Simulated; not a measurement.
Nudged elastic band run: CH$_{8}$BN

Input:

```yaml
crystal:
  periodic: [false, false, false]
  atoms:
    - { symbol: B, position_ang: [0.093121, -0.271389, 0.049706] }
    - { symbol: H, position_ang: [0.481876, 0.643511, 0.779923] }
    - { symbol: H, position_ang: [0.95438, -0.658555, -0.743845] }
    - { symbol: H, position_ang: [-0.989275, -0.032557, -0.49008] }
    - { symbol: "N", position_ang: [-0.190436, -1.539818, 1.045779] }
    - { symbol: H, position_ang: [-0.576765, -2.308476, 0.477913] }
    - { symbol: C, position_ang: [0.985256, -2.016, 1.806482] }
    - { symbol: H, position_ang: [1.770555, -2.306988, 1.08503] }
    - { symbol: H, position_ang: [1.372958, -1.174105, 2.408786] }
    - { symbol: H, position_ang: [0.738655, -2.872768, 2.465678] }
    - { symbol: H, position_ang: [-0.944025, -1.270055, 1.695329] }
basis:
  gaussian: { orbitals: def2-SVP }
hamiltonian:
  xc: pbe
neb:
  order_check: false
  images: 5
  f_tol: 0.05
  max_iterations: 60
  initial_path: linear
  final_atoms:
    - { symbol: B, position_ang: [0.37167704, -0.7904285, -0.58352967] }
    - { symbol: H, position_ang: [-1.38836678, 0.22068964, 3.04681506] }
    - { symbol: H, position_ang: [1.47542945, -0.30593952, -0.76372863] }
    - { symbol: H, position_ang: [-0.57365963, -0.54922335, -1.31126929] }
    - { symbol: "N", position_ang: [0.18045017, -1.65472873, 0.49832764] }
    - { symbol: H, position_ang: [-0.74674023, -2.06589838, 0.64055943] }
    - { symbol: C, position_ang: [1.16458159, -2.08673148, 1.47578812] }
    - { symbol: H, position_ang: [1.30858177, -3.1890905, 1.45773072] }
    - { symbol: H, position_ang: [2.13701772, -1.60878336, 1.25147192] }
    - { symbol: H, position_ang: [0.8700137, -1.80252122, 2.50976239] }
    - { symbol: H, position_ang: [-1.10268481, 0.0254554, 2.35877331] }
```

Command:

```bash
$ dft run input.yaml --threads 2 --pin off --max-ram 3072MiB --backend cpu --events-out ev --progress --plain --runs-dir out
```

Output, in part (warnings, iteration lines, the closing report on the highest movable image, with atoms numbered from 0):

```
NEB end point (image 0): max|allowed force component| = 7.991e-3 eV/Å (the criterion of neb.relax_end_points is 1.000e-2)
NEB end point (image 6): max|allowed force component| = 3.023e-2 eV/Å (the criterion of neb.relax_end_points is 1.000e-2)
NEB iter   1: max|band force component| = 8.172e0 eV/Å  barrier→ = 6.6265 eV  barrier← = 6.5077 eV  Δτ_max = 0.2000 Å  (199 SCF iters)
NEB iter   2: max|band force component| = 2.512e0 eV/Å  barrier→ = 3.1349 eV  barrier← = 3.0160 eV  Δτ_max = 0.2000 Å  (161 SCF iters)
NEB iter   3: max|band force component| = 3.921e0 eV/Å  barrier→ = 1.8262 eV  barrier← = 1.7073 eV  Δτ_max = 0.1001 Å  (144 SCF iters)
NEB iter   4: max|band force component| = 1.032e0 eV/Å  barrier→ = 1.6485 eV  barrier← = 1.5297 eV  Δτ_max = 0.2000 Å  (139 SCF iters)
NEB iter   5: max|band force component| = 1.219e0 eV/Å  barrier→ = 1.1980 eV  barrier← = 1.0792 eV  Δτ_max = 0.1002 Å  (137 SCF iters)
NEB iter   6: max|band force component| = 5.669e-1 eV/Å  barrier→ = 1.0948 eV  barrier← = 0.9760 eV  Δτ_max = 0.1997 Å  (139 SCF iters)
NEB iter   7: max|band force component| = 9.667e-1 eV/Å  barrier→ = 0.7761 eV  barrier← = 0.6573 eV  Δτ_max = 0.0567 Å  (136 SCF iters)
NEB iter   8: max|band force component| = 1.383e0 eV/Å  barrier→ = 0.7167 eV  barrier← = 0.5978 eV  CI = image 2  Δτ_max = 0.1012 Å  (143 SCF iters)
NEB iter   9: max|band force component| = 1.560e0 eV/Å  barrier→ = 1.0026 eV  barrier← = 0.8838 eV  CI = image 2  Δτ_max = 0.2000 Å  (138 SCF iters)
NEB iter  10: max|band force component| = 1.223e0 eV/Å  barrier→ = 1.4536 eV  barrier← = 1.3348 eV  CI = image 2  Δτ_max = 0.2000 Å  (138 SCF iters)
NEB iter  11: max|band force component| = 1.185e0 eV/Å  barrier→ = 1.6525 eV  barrier← = 1.5336 eV  CI = image 2  Δτ_max = 0.1348 Å  (146 SCF iters)
NEB iter  12: max|band force component| = 5.021e-1 eV/Å  barrier→ = 1.5822 eV  barrier← = 1.4634 eV  CI = image 2  Δτ_max = 0.0463 Å  (134 SCF iters)
NEB iter  13: max|band force component| = 3.199e-1 eV/Å  barrier→ = 1.5548 eV  barrier← = 1.4360 eV  CI = image 2  Δτ_max = 0.0382 Å  (136 SCF iters)
NEB iter  14: max|band force component| = 1.128e-1 eV/Å  barrier→ = 1.5440 eV  barrier← = 1.4252 eV  CI = image 2  Δτ_max = 0.0982 Å  (143 SCF iters)
NEB iter  15: max|band force component| = 7.472e-2 eV/Å  barrier→ = 1.5347 eV  barrier← = 1.4159 eV  CI = image 2  Δτ_max = 0.0910 Å  (140 SCF iters)
NEB iter  16: max|band force component| = 1.081e-1 eV/Å  barrier→ = 1.5278 eV  barrier← = 1.4089 eV  CI = image 2  Δτ_max = 0.0456 Å  (139 SCF iters)
NEB iter  17: max|band force component| = 1.093e-1 eV/Å  barrier→ = 1.5245 eV  barrier← = 1.4057 eV  CI = image 2  Δτ_max = 0.0457 Å  (143 SCF iters)
NEB iter  18: max|band force component| = 1.886e-1 eV/Å  barrier→ = 1.5216 eV  barrier← = 1.4028 eV  CI = image 2  Δτ_max = 0.0228 Å  (142 SCF iters)
NEB iter  19: max|band force component| = 7.889e-2 eV/Å  barrier→ = 1.5204 eV  barrier← = 1.4015 eV  CI = image 2  Δτ_max = 0.0455 Å  (136 SCF iters)
NEB iter  20: max|band force component| = 4.839e-2 eV/Å  barrier→ = 1.5184 eV  barrier← = 1.3995 eV  CI = image 2  Δτ_max = 0.0540 Å  (135 SCF iters)
NEB iter  21: max|band force component| = 6.102e-2 eV/Å  barrier→ = 1.5171 eV  barrier← = 1.3983 eV  CI = image 2  Δτ_max = 0.0818 Å  (28 SCF iters)
NEB iter  22: max|band force component| = 3.424e-2 eV/Å  barrier→ = 1.5169 eV  barrier← = 1.3981 eV  CI = image 2  Δτ_max = 0.0000 Å  (272 SCF iters)
Total energy: -3324.83557867 eV, -122.1854538615 hartree
Atom 0 at    -0.075637    -0.413808     0.138234 Å, force     0.007554     0.000718    -0.005727 eV/Å
Atom 1 at    -0.532003     0.584251     1.017104 Å, force     0.001035     0.000815     0.006579 eV/Å
Atom 2 at     1.030316     0.015801    -0.145841 Å, force    -0.000083     0.000402    -0.004164 eV/Å
Atom 3 at    -0.950448    -0.408264    -0.711133 Å, force    -0.002666     0.000234     0.003435 eV/Å
Atom 4 at    -0.092733    -1.644491     1.105514 Å, force    -0.005520    -0.003927    -0.000501 eV/Å
Atom 5 at    -0.816555    -2.335045     0.896908 Å, force     0.002880    -0.001013    -0.002556 eV/Å
Atom 6 at     1.148628    -2.215661     1.596716 Å, force    -0.009159     0.003880    -0.001002 eV/Å
Atom 7 at     1.763722    -2.690172     0.794397 Å, force     0.001081    -0.000927     0.001659 eV/Å
Atom 8 at     1.776220    -1.423236     2.053926 Å, force     0.000735     0.002471     0.000504 eV/Å
Atom 9 at     0.958197    -2.977381     2.381710 Å, force     0.002971    -0.000956     0.002541 eV/Å
Atom 10 at    -0.513405    -0.299195     1.453166 Å, force     0.001172    -0.001696    -0.000767 eV/Å
Dipole moment:    -0.058228    -0.280774     0.313092 e Å
```

The forces met the threshold. The band force fell under the threshold earlier too, but the program's further tests of the path sent the band on. Neighbouring images differ by up to 1.4 eV, so the band resolves the path poorly. Another band between the same ends (5 images) ends at a top of the same energy, where a vibrational analysis finds 1 clearly imaginary mode. The orbitals stay closed-shell, which can raise the energy where a bond breaks towards radicals; this wasn't checked here.

Final band (atoms are numbered from 1 in the order of the input):

```json
{"image": "0", "path coordinate (Å)": "0.00", "energy (eV)": "0.00", "B1–H2 (Å)": "1.23", "N5–H11 (Å)": "1.03", "H2–H11 (Å)": "2.56"}
{"image": "1", "path coordinate (Å)": "1.21", "energy (eV)": "0.10", "B1–H2 (Å)": "1.23", "N5–H11 (Å)": "1.03", "H2–H11 (Å)": "2.25"}
{"image": "2", "path coordinate (Å)": "2.42", "energy (eV)": "1.52", "B1–H2 (Å)": "1.41", "N5–H11 (Å)": "1.45", "H2–H11 (Å)": "0.99"}
{"image": "3", "path coordinate (Å)": "3.57", "energy (eV)": "0.35", "B1–H2 (Å)": "2.47", "N5–H11 (Å)": "2.42", "H2–H11 (Å)": "0.77"}
{"image": "4", "path coordinate (Å)": "4.72", "energy (eV)": "0.16", "B1–H2 (Å)": "3.29", "N5–H11 (Å)": "2.95", "H2–H11 (Å)": "0.77"}
{"image": "5", "path coordinate (Å)": "5.87", "energy (eV)": "0.13", "B1–H2 (Å)": "3.78", "N5–H11 (Å)": "2.94", "H2–H11 (Å)": "0.77"}
{"image": "6", "path coordinate (Å)": "7.03", "energy (eV)": "0.12", "B1–H2 (Å)": "4.16", "N5–H11 (Å)": "2.82", "H2–H11 (Å)": "0.77"}
```

Run time: 2.1 min on 2 threads of Arm Neoverse V1 (shared host), peak memory 0.12 GiB.
